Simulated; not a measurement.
Input file:

```yaml
crystal:
  periodic: [false, false, false]
  atoms:
    - {symbol: Co, position_ang: [0.000000, 0.000000, 0.000000]}
    - {symbol: N, position_ang: [0.000000, 0.000000, 1.504200]}
basis:
  gaussian: {orbitals: def2-SVP, point_charges: [{charge: 0.50, position_ang: [2.683, 0.013, -0.913]}]}
magnetization: {spin_polarized: true, initial_magnetization: 2}
hamiltonian: {xc: hf}
output: {forces: true, orbitals: {seedname: orbitals}}
```

```sh
$ dft run in.yaml --threads 1 --pin off --events-out ev --progress --plain --max-ram 2393MiB
```

The program prints:

```
472 factors; integrals over basis functions are off by at most 6.5e-4 eV
mean field evaluation 1: about -39042.9505 eV, gradient 6.0e1 eV
mean field evaluation 2: about -39043.1015 eV, gradient 6.0e1 eV
mean field evaluation 4: about -39053.7150 eV, gradient 1.1e1 eV
mean field evaluation 8: about -39054.3220 eV, gradient 2.3e0 eV
mean field evaluation 16: about -39059.4813 eV, gradient 5.6e0 eV
mean field evaluation 32: about -39059.7013 eV, gradient 5.5e-6 eV
mean field evaluation 64: about -39056.2131 eV, gradient 3.2e-1 eV
mean field evaluation 96: about -39057.5235 eV, gradient 3.0e0 eV
mean field evaluation 128: about -39053.8575 eV, gradient 2.3e1 eV
mean field evaluation 160: about -39059.7249 eV, gradient 5.5e-3 eV
...
mean field evaluation 928: about -39055.7181 eV, gradient 3.0e0 eV
mean field evaluation 960: about -39055.8192 eV, gradient 3.1e0 eV
mean field evaluation 992: about -39056.6198 eV, gradient 2.5e0 eV
mean field evaluation 1024: about -39054.2293 eV, gradient 8.6e-1 eV
mean field evaluation 1056: about -39058.0239 eV, gradient 1.1e0 eV
mean field evaluation 1088: about -39044.7949 eV, gradient 3.6e1 eV
mean field evaluation 1120: about -39059.5956 eV, gradient 7.0e-1 eV
mean field evaluation 1152: about -39059.6817 eV, gradient 2.3e-1 eV
mean field evaluation 1184: about -39056.0734 eV, gradient 6.3e0 eV
mean field evaluation 1216: about -39054.9871 eV, gradient 9.6e0 eV
mean field -39059.72492811 eV, -1435.4184154756 hartree, gradient 2.5e-9 eV, S^2 3.689463; 15 other end points of the search recorded, 0 dependent functions left out
the calculation of the forces begins
reference -39059.72492811 eV, -1435.4184154756 hartree; 18, 16 occupied and 27, 29 virtual orbitals, 472 factors
Total energy: -39059.72492811 eV, -1435.4184154756 hartree
Atom 0 at     0.000000     0.000000     0.000000 Å, force    -0.040884    -0.000198   -13.659180 eV/Å
Atom 1 at     0.000000     0.000000     1.504200 Å, force     0.050704     0.000246    13.627412 eV/Å
Dipole moment:    -0.239557     0.000397    -0.287930 e Å
```

Forces (eV/Å):
```
Co   -0.041   0.000 -13.659
N     0.051   0.000  13.627
```

Ran on 1 thread of Intel Xeon 6975P-C, shared host: 10 s wall, 0.11 GiB peak host memory.
